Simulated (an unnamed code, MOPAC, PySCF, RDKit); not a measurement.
Complex: HCl (SMILES Cl) (first 2 atoms) with HCl (SMILES Cl); geometry from B3LYP-D3(BJ)/def2-TZVP, rigid monomers moved along the line of their centres of mass till Cl1···H4 is 2.24 Å.
(charge 0, multiplicity 1):
```xyz
4

Cl     0.16152     0.47011     0.07032
H     -0.60972    -0.44580    -0.39279
Cl    -0.63691    -0.89004     3.19362
H     -0.21737    -0.24462     2.16070
```

Interaction energies are E(AB) − E(A) − E(B) at the monomers' geometry in the complex; basis-set methods are counterpoise corrected. RDKit's UFF carries no charges.

Rows in 6-31G* carry no dispersion term and start afresh at each structure (6-31G* with six Cartesian d functions). The state reached by PM7 isn't checked; PM7 holds dispersion and hydrogen-bond terms.

The values were computed with the unnamed code with Gaussian orbitals; MOPAC for PM7 (differences of heats of formation); PySCF for 6-31G* rows, the dispersion terms; RDKit for the force fields. Each number belongs to the level named beside it.

Q: One of these levels gives 484.8 meV for the interaction energy. Which one is it?
A) PBE-D4/def2-TZVPPD
B) HF/6-31G*
C) UFF
D) PM7

A: C, UFF. The others give -25.0 (PM7), 78.6 (HF/6-31G*), -97.3 (PBE-D4/def2-TZVPPD)
